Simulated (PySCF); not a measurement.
H3P, charge -1, doublet, at the geometry of the source list (a state made from the parent by changing its charge; the spin is typed, not shown lowest) (in this run its highest filled SCF level lies above zero, so its values depend strongly on the basis, on diffuse functions most of all); CCSD(T)/aug-cc-pVDZ (PySCF).

The PySCF input:
```python
from pyscf import gto, scf, cc

mol = gto.Mole()
mol.atom = '''
    P     0.040100   -0.013800    0.574800
    H    -0.471100    1.063100   -0.134300
    H     1.130900   -0.125900   -0.274500
    H    -0.699900   -0.923400   -0.166000
'''
mol.basis = 'aug-cc-pvdz'
mol.charge = -1
mol.spin = 1
mol.verbose = 4
mol.build()

mf = scf.UHF(mol)
mf.kernel()

mycc = cc.CCSD(mf)
mycc.level_shift = 0.2
mycc.kernel()
et = mycc.ccsd_t()
print('E(CCSD(T)) = %.10f' % (mycc.e_tot + et))
```

The log (banner, timings and long lists left out):

```
PySCF version 2.14.0

[INPUT] verbose = 4
[INPUT] num. atoms = 4
[INPUT] num. electrons = 19
[INPUT] charge = -1
[INPUT] spin (= nelec alpha-beta = 2S) = 1
[INPUT] symmetry False subgroup None
[INPUT] Mole.unit = angstrom
[INPUT] Symbol           X                Y                Z      unit          X                Y                Z       unit  Magmom
[INPUT]  1 P      0.040100000000  -0.013800000000   0.574800000000 AA    0.075778017595  -0.026078220519   1.086214576400 Bohr   0.0
[INPUT]  2 H     -0.471100000000   1.063100000000  -0.134300000000 AA   -0.890249977283   2.008967843025  -0.253790218529 Bohr   0.0
[INPUT]  3 H      1.130900000000  -0.125900000000  -0.274500000000 AA    2.137091274271  -0.237916519083  -0.518729821193 Bohr   0.0
[INPUT]  4 H     -0.699900000000  -0.923400000000  -0.166000000000 AA   -1.322619314583  -1.744973103423  -0.313694536678 Bohr   0.0

nuclear repulsion = 17.9624430587561
number of shells = 23
number of NR pGTOs = 83
number of NR cGTOs = 54
basis = aug-cc-pvdz
ecp = {}

******** <class 'pyscf.scf.uhf.UHF'> ********
method = UHF
initial guess = minao
damping factor = 0
level_shift factor = 0
DIIS = <class 'pyscf.scf.diis.CDIIS'>
diis_start_cycle = 1
diis_space = 8
diis_damp = 0
SCF conv_tol = 1e-09
SCF conv_tol_grad = None
SCF max_cycles = 50
direct_scf = True
direct_scf_tol = 1e-13
number electrons alpha = 10  beta = 9
Set gradient conv threshold to 3.16228e-05
init E= -342.262788955506

cycle= 1 E= -342.422565188611  delta_E= -0.16  |g|= 0.0984  |ddm|= 20.2
cycle= 2 E= -342.434035197578  delta_E= -0.0115  |g|= 0.0313  |ddm|= 1.05
cycle= 3 E= -342.435638409977  delta_E= -0.0016  |g|= 0.00908  |ddm|=    1
cycle= 4 E= -342.435825386905  delta_E= -0.000187  |g|= 0.00214  |ddm|= 0.593
cycle= 5 E= -342.435841826781  delta_E= -1.64e-05  |g|= 0.000585  |ddm|= 0.304
cycle= 6 E= -342.43584381538  delta_E= -1.99e-06  |g|= 0.000284  |ddm|= 0.0733
cycle= 7 E= -342.435844558607  delta_E= -7.43e-07  |g|= 0.000107  |ddm|= 0.0278
cycle= 8 E= -342.435844678949  delta_E= -1.2e-07  |g|= 2.7e-05  |ddm|= 0.021
cycle= 9 E= -342.435844683657  delta_E= -4.71e-09  |g|= 4.56e-06  |ddm|= 0.00949
cycle= 10 E= -342.435844683737  delta_E= -7.92e-11  |g|= 1.28e-06  |ddm|= 0.00124
Extra cycle  E= -342.435844683739  delta_E= -2.16e-12  |g|= 7.31e-07  |ddm|= 0.000129
converged SCF energy = -342.435844683739  <S^2> = 0.75065884  2S+1 = 2.0006587

******** <class 'pyscf.cc.uccsd.UCCSD'> ********
CC2 = 0
CCSD nocc = (np.int64(10), np.int64(9)), nmo = (54, 54)
max_cycle = 50
direct = 0
conv_tol = 1e-07
conv_tol_normt = 1e-06
diis_space = 6
diis_start_cycle = 0
diis_start_energy_diff = 1e+09
Init t2, MP2 energy = -0.158504941496378
Init E_corr(UCCSD) = -0.158504941497174
cycle = 1  E_corr(UCCSD) = -0.17575601807592  dE = -0.0172510766  norm(t1,t2) = 0.050914
cycle = 2  E_corr(UCCSD) = -0.182204477200968  dE = -0.00644845913  norm(t1,t2) = 0.0247719
cycle = 3  E_corr(UCCSD) = -0.187537623546516  dE = -0.00533314635  norm(t1,t2) = 0.014906
cycle = 4  E_corr(UCCSD) = -0.187037940437121  dE = 0.000499683109  norm(t1,t2) = 0.00553435
cycle = 5  E_corr(UCCSD) = -0.187079749425344  dE = -4.18089882e-05  norm(t1,t2) = 0.00182811
cycle = 6  E_corr(UCCSD) = -0.187062601881244  dE = 1.71475441e-05  norm(t1,t2) = 0.000602695
cycle = 7  E_corr(UCCSD) = -0.1870709479041  dE = -8.34602286e-06  norm(t1,t2) = 0.0002395
cycle = 8  E_corr(UCCSD) = -0.187070826096829  dE = 1.21807271e-07  norm(t1,t2) = 0.000126345
cycle = 9  E_corr(UCCSD) = -0.187069771779754  dE = 1.05431708e-06  norm(t1,t2) = 7.09939e-05
cycle = 10  E_corr(UCCSD) = -0.187070666938408  dE = -8.95158654e-07  norm(t1,t2) = 3.60707e-05
cycle = 11  E_corr(UCCSD) = -0.187072053570533  dE = -1.38663213e-06  norm(t1,t2) = 1.2223e-05
cycle = 12  E_corr(UCCSD) = -0.187072093895977  dE = -4.03254437e-08  norm(t1,t2) = 4.03023e-06
cycle = 13  E_corr(UCCSD) = -0.187071884739981  dE = 2.09155996e-07  norm(t1,t2) = 1.76092e-06
cycle = 14  E_corr(UCCSD) = -0.187071788013773  dE = 9.67262075e-08  norm(t1,t2) = 9.19766e-07
UCCSD converged
E(UCCSD) = -342.6229164717526  E_corr = -0.1870717880137735
UCCSD(T) correction = -0.00579512038177275
E(CCSD(T)) = -342.6287115921
```
